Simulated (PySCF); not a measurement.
**The first ionisation energy along the alkaline earths**

Calculated with PySCF 2.14 from differences of total energies of unrestricted determinants, without spin-orbit coupling. Values in eV. The last column holds reference values (NIST; (s) semi-empirical, (t) theoretical, else measured). Unmarked ones compare directly (S terms, centres of terms, or small fine structure); those marked * lie between the lowest fine-structure levels and include a spin-orbit shift.

```
                            element       configurations    UHF  MP2 (valence)  CCSD (valence)  CCSD(T) (valence)  FCI (valence)   PBE0  reference
 Be (aug-cc-pVTZ-DK, spin-free X2C)  [He] 2s2 → [He] 2s1  8.046          8.817           9.286              9.286          9.286  8.971      9.323
 Mg (aug-cc-pVTZ-DK, spin-free X2C)  [Ne] 3s2 → [Ne] 3s1  6.617          7.262           7.534              7.534          7.534  7.553      7.646
Ca (aug-cc-pVTZ-X2C, spin-free X2C)  [Ar] 4s2 → [Ar] 4s1  5.140          5.689           5.919              5.919          5.919  6.016      6.113
Sr (aug-cc-pVTZ-X2C, spin-free X2C)  [Kr] 5s2 → [Kr] 5s1  4.746          5.249           5.450              5.450          5.450  5.611      5.695
Ba (aug-cc-pVTZ-X2C, spin-free X2C)  [Xe] 6s2 → [Xe] 6s1  4.274          4.743           4.926              4.926          4.926  5.115      5.212
Ra (aug-cc-pVTZ-X2C, spin-free X2C)  [Rn] 7s2 → [Rn] 7s1  4.329          4.753           4.904              4.904          4.904  5.179      5.278
```

```tsv
method	elements	mean error (eV)	mean absolute error (eV)	largest error (eV)
UHF	6	-1.019	1.019	-1.277
MP2 (valence)	6	-0.459	0.459	-0.525
CCSD (valence)	6	-0.208	0.208	-0.375
CCSD(T) (valence)	6	-0.208	0.208	-0.375
FCI (valence)	6	-0.208	0.208	-0.375
PBE0	6	-0.137	0.137	-0.351
```

Errors include the incompleteness of the basis and the frozen core.

"Valence" correlates the outer s and p shells and, in groups 3 to 12 and the f block, the outer d or f shell, open or full, or the next shell where the ion has no valence electron left; the wider scheme adds the next inner shell.
